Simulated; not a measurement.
Cartesian coordinates (Å):
```xyz
7

C     -1.0032    -0.3003    -0.1697
C      0.0590     0.4784     0.0422
C      1.3727    -0.0366     0.2005
N      2.4514    -0.4346     0.3324
H     -1.9885     0.1329    -0.2851
H     -0.9109    -1.3776    -0.2316
H     -0.0361     1.5582     0.1040
```
Charge 0, multiplicity 1.

The numbers are results of frozen-core CCSD(T)/cc-pVTZ // r2SCAN-D4/def2-TZVP, not measurements. The restricted HF reference is unstable towards unrestricted orbitals.

```
Quantity                        Value
----------------------  -------------
HF energy               -169.82543 Ha
MP2 correlation energy    -0.65667 Ha
```

**Question.** Estimate the CCSD correlation energy, the (T) correction, the total energy and the T1 diagnostic.

**Answer.** 
```yaml
CCSD correlation energy: -0.67287 Ha
"(T) correction": -0.03474 Ha
CCSD(T) total energy: -170.53304 Ha
T1 diagnostic: 0.014
```
